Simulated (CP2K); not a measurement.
**CH2ClFO2 (SMILES OC(O)(F)Cl) at GFN1-xTB**

Aim: the vertical ionisation energy of CH2ClFO2 at GFN1-xTB, from 2 runs. 

The results are computed with CP2K 2026.2.

4 further runs of the same task are left out: 2 that didn't finish, 2 set aside as unsound or not needed.

**1. Starting point**

The species is CH2ClFO2 (7 atoms), meant as a singlet with charge 0. As SMILES, `OC(O)(F)Cl`. The shape is that of a PBE0-D4/def2-TZVP optimisation. This is one conformer, not always the lowest.

Bond lengths: O1–C2 1.362 Å, C2–O3 1.361 Å, C2–F4 1.344 Å, C2–Cl5 1.788 Å, O1–H6 0.963 Å, O3–H7 0.966 Å. Angles: O1–C2–O3 114.2°, O1–C2–F4 105.3°, O1–C2–Cl5 112.0°, O3–C2–F4 110.8°, O3–C2–Cl5 106.1°, F4–C2–Cl5 108.3°, C2–O1–H6 108.2°, C2–O3–H7 107.0°.

**2. A single-point energy at GFN1-xTB**

File mol.inp:

```
&global
  project mol
  run_type ENERGY
  print_level MEDIUM
&end global

&force_eval
  method QS
  &dft
    charge 0
    multiplicity 1
    # Quickstep
    &qs
      method XTB
      eps_default 1.0E-10
      &xtb
        gfn_type 1
        check_atomic_charges F
      &end xtb
    &end qs
    &poisson
      periodic NONE
      poisson_solver ANALYTIC
    &end poisson
    &scf
      scf_guess ATOMIC
      eps_scf 1.0E-06
      max_scf 40
      &ot ON
        minimizer DIIS
        preconditioner FULL_ALL
      &end ot
      &outer_scf
        eps_scf 1.0E-06
        max_scf 8
      &end outer_scf
    &end scf
    &print
      &moments
        periodic F
        reference COM
        max_moment 1
      &end moments
      &mo_cubes
        nlumo 5
        nhomo -1
        write_cube F
      &end mo_cubes
      &hirshfeld OFF
      &end hirshfeld
    &end print
  &end dft
  &subsys
    # box in angstrom
    &cell
      abc [angstrom] 12.3 12.5 12.6
      periodic NONE
    &end cell
    &coord
      UNIT bohr
      O     -1.9167492     0.1332257     1.2050783
      C     -0.1001555    -0.1936969    -0.5880828
      O      2.3011195    -0.2054132     0.3346705
      F     -0.6491209    -2.4071331    -1.7045330
      Cl    -0.1904844     2.2327114    -2.9375793
      H     -1.6896041     1.7787992     1.9500084
      H      2.3608348    -1.4668054     1.6538883
    &end coord
    &topology
      &center_coordinates
      &end center_coordinates
    &end topology
  &end subsys
&end force_eval
```

Run with:

```
$ OMP_NUM_THREADS=1 cp2k.psmp mol.inp > mol.out
```

The log of the run:

```text
CP2K| version string:                                       CP2K version 2026.2
[...]
 GLOBAL| Method name                                                        CP2K
[...]
 GLOBAL| Run type                                                         ENERGY
[...]
                             - Atoms:                                          7
[...]
                             - Spherical basis functions:                     29
[...]
 Number of electrons:                                                         32
[...]
     1 OT DIIS     0.15E+00    0.0     0.20694199       -21.5833003218 -2.16E+01
[...]
    17 OT DIIS     0.15E+00    0.0     0.00000068       -21.9982461468 -2.96E-11
  *** SCF run converged in    17 steps ***
[...]
 TB_DIPOLE| Moment [Debye]          0.41745719       0.92334741       2.25048472
 TB_DIPOLE| Derivative [a.u.]       0.00000000       0.00000000       0.00000000
[...]
 ENERGY| Total FORCE_EVAL ( QS ) energy [hartree]            -21.998246146838213
[...]
```

Run time: 1.8 s. Hardware: 1 thread of Intel Xeon Platinum 8259CL at 2.50GHz (Skylake/Cascade Lake), shared host; peak memory 0.2 GiB.

**3. The doublet cation, same level**

File mol.inp:

```
&GLOBAL
   PROJECT_NAME mol
   RUN_TYPE ENERGY
   PRINT_LEVEL MEDIUM
&END GLOBAL

&FORCE_EVAL
   METHOD Quickstep
   &DFT
      CHARGE 1
      MULTIPLICITY 2
      UKS T
      &QS
         METHOD XTB
         EPS_DEFAULT 1.0E-10
         &XTB
            GFN_TYPE 1
            CHECK_ATOMIC_CHARGES F
         &END XTB
      &END QS
      ! isolated system
      &POISSON
         PERIODIC NONE
         POISSON_SOLVER ANALYTIC
      &END POISSON
      &SCF
         SCF_GUESS ATOMIC
         EPS_SCF 1.0E-06
         MAX_SCF 40
         &OT
            MINIMIZER CG
            PRECONDITIONER FULL_SINGLE_INVERSE
         &END OT
         &OUTER_SCF
            EPS_SCF 1.0E-06
            MAX_SCF 10
         &END OUTER_SCF
      &END SCF
      &PRINT
         &MOMENTS
            PERIODIC F
            REFERENCE COM
            MAX_MOMENT 1
         &END MOMENTS
         &MO_CUBES
            NLUMO 5
            NHOMO -1
            WRITE_CUBE F
         &END MO_CUBES
         &HIRSHFELD OFF
         &END HIRSHFELD
      &END PRINT
   &END DFT
   ! atoms, cell and kinds
   &SUBSYS
      &CELL
         ABC 12.3 12.5 12.6
         PERIODIC NONE
      &END CELL
      &COORD
         UNIT bohr
         O     -1.9167492     0.1332257     1.2050783
         C     -0.1001555    -0.1936969    -0.5880828
         O      2.3011195    -0.2054132     0.3346705
         F     -0.6491209    -2.4071331    -1.7045330
         Cl    -0.1904844     2.2327114    -2.9375793
         H     -1.6896041     1.7787992     1.9500084
         H      2.3608348    -1.4668054     1.6538883
      &END COORD
      &TOPOLOGY
         &CENTER_COORDINATES
         &END CENTER_COORDINATES
      &END TOPOLOGY
   &END SUBSYS
&END FORCE_EVAL
```

Run with:

```
$ OMP_NUM_THREADS=1 cp2k.psmp mol.inp > mol.out
```

The log of the run:

```text
CP2K| version string:                                       CP2K version 2026.2
[...]
 GLOBAL| Method name                                                        CP2K
[...]
 GLOBAL| Run type                                                         ENERGY
[...]
                             - Atoms:                                          7
[...]
                             - Spherical basis functions:                     29
[...]
 Number of electrons:                                                         16
[...]
     1 OT CG       0.80E-01    0.0     0.13878996       -20.9406568011 -2.09E+01
[...]
    21 OT CG       0.24E+00    0.0     0.00000058       -21.3861332475 -2.62E-10
  *** SCF run converged in    21 steps ***
[...]
 TB_DIPOLE| Moment [Debye]          0.27620185       3.68426741       0.43619945
 TB_DIPOLE| Derivative [a.u.]       0.00000000       0.00000000       0.00000000
[...]
 ENERGY| Total FORCE_EVAL ( QS ) energy [hartree]            -21.386133247537792
[...]
```

Run time: 5.7 s. Hardware: 1 thread of Intel Xeon Platinum 8259CL at 2.50GHz (Skylake/Cascade Lake), shared host; peak memory 0.19 GiB.

**4. Results**

Level: GFN1-xTB.

| quantity | value |
| --- | --- |
| singlet CH2ClFO2: total energy | -21.99825 Eh |
| singlet CH2ClFO2: dipole moment (from atomic charges alone) | 2.47 D |
| singlet CH2ClFO2: HOMO energy | -12.93 eV |
| singlet CH2ClFO2: dispersion energy | -4.69 kJ/mol |
| doublet cation: total energy | -21.38613 Eh |
| doublet cation: HOMO energy (highest over α and β) | -20.54 eV |
| doublet cation: dispersion energy | -4.69 kJ/mol |
| vertical ionisation energy (to the doublet cation) | 16.656 eV |

What this shows: Removing an electron at fixed nuclei costs 16.66 eV (384 kcal/mol). No empirical shift is applied, and without it xTB methods put this difference several eV too high. The dipole (singlet CH2ClFO2) comes from point charges on the atoms alone, without atomic dipoles, so it is partial.
